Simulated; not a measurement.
Geometry (Å), basis def2-TZVP:
```xyz
2

Li     0.00000     0.00000    -0.39768
H      0.00000     0.00000     1.19305
```

Output of a run of the program:

```
Functional definition: HF
these checks for a lower state are left out or cut short: cluster_reference
integrals: 0.00 GiB planned
219 factors; integrals over basis functions are off by at most 4.6e-4 eV
mean field: 0.04 GiB planned
mean field evaluation 1: about -217.1140 eV, gradient 6.5e0 eV
mean field evaluation 2: about -217.1139 eV, gradient 6.5e0 eV
mean field evaluation 4: about -217.2864 eV, gradient 2.2e-1 eV
mean field evaluation 8: about -217.2872 eV, gradient 7.0e-7 eV
mean field -217.28724674 eV, -7.9851590352 hartree, gradient 8.1e-6 eV, S^2 0.000000; 0 other end points of the search recorded, 0 dependent functions left out
1 core orbitals not correlated
reference -217.28724674 eV, -7.9851590352 hartree; 1, 1 occupied and 18, 18 virtual orbitals, 219 factors
densities: 0.04 GiB planned
second order -0.55854572 eV of doubles, -0.00000000 eV of singles
the calculation of the forces begins
relax step   1: F+E_penalty+E_count = -217.84579246 eV  Δ(F+E_penalty+E_count) = +0.000e0 eV  max|allowed force component| = 3.081e-2 eV/Å  Δτ_max = 0.0000 Å  (32 SCF iters, accepted)
these checks for a lower state are left out or cut short: starts, cluster_reference, orbital_swaps, neighbouring_geometries, increment
integrals: 0.00 GiB planned
219 factors; integrals over basis functions are off by at most 4.7e-4 eV
mean field: 0.04 GiB planned
mean field evaluation 16: about -217.2876 eV, gradient 3.2e-5 eV
mean field -217.28756911 eV, -7.9851708819 hartree, gradient 3.0e-6 eV, S^2 0.000000; 0 other end points of the search recorded, 0 dependent functions left out
1 core orbitals not correlated
reference -217.28756911 eV, -7.9851708819 hartree; 1, 1 occupied and 18, 18 virtual orbitals, 219 factors
densities: 0.04 GiB planned
second order -0.55829293 eV of doubles, -0.00000000 eV of singles
the calculation of the forces begins
relax step   2: F+E_penalty+E_count = -217.84586203 eV  Δ(F+E_penalty+E_count) = -6.958e-5 eV  max|allowed force component| = 1.239e-3 eV/Å  Δτ_max = 0.0022 Å  (24 SCF iters, accepted)
these checks for a lower state are left out or cut short: cluster_reference
integrals: 0.00 GiB planned
219 factors; integrals over basis functions are off by at most 4.7e-4 eV
mean field: 0.04 GiB planned
mean field evaluation 32: about -217.2876 eV, gradient 8.2e-6 eV
mean field -217.28756911 eV, -7.9851708819 hartree, gradient 3.0e-6 eV, S^2 0.000000; 1 other end points of the search recorded, 0 dependent functions left out
1 core orbitals not correlated
reference -217.28756911 eV, -7.9851708819 hartree; 1, 1 occupied and 18, 18 virtual orbitals, 219 factors
densities: 0.04 GiB planned
second order -0.55829293 eV of doubles, -0.00000000 eV of singles
the calculation of the forces begins
Total energy: -217.84586203 eV, -8.0056877685 hartree
Atom 0 at    -0.000000    -0.000000    -0.399859 Å, force     0.000000     0.000000    -0.001239 eV/Å
Atom 1 at     0.000000     0.000000     1.195224 Å, force     0.000000    -0.000000     0.001239 eV/Å
Dipole moment:    -0.000000     0.000000    -1.232198 e Å
Checks for a lower state left out: cluster_reference
```

Question: Write an input that produces this run.

Answer: Several could match; the one computed here: 
Input:
```yaml
crystal:
  periodic: [false, false, false]
  atoms:
    - {symbol: Li, position_ang: [-0.00000000, -0.00000000, -0.39768250]}
    - {symbol: H, position_ang: [0.00000000, 0.00000000, 1.19304749]}
basis:
  gaussian:
    orbitals: def2-TZVP
magnetization: {spin_polarized: false}
correlation: {method: mp2, electrons: outside_noble_gas}
relax: {f_tol: 0.003, max_steps: 100}
```
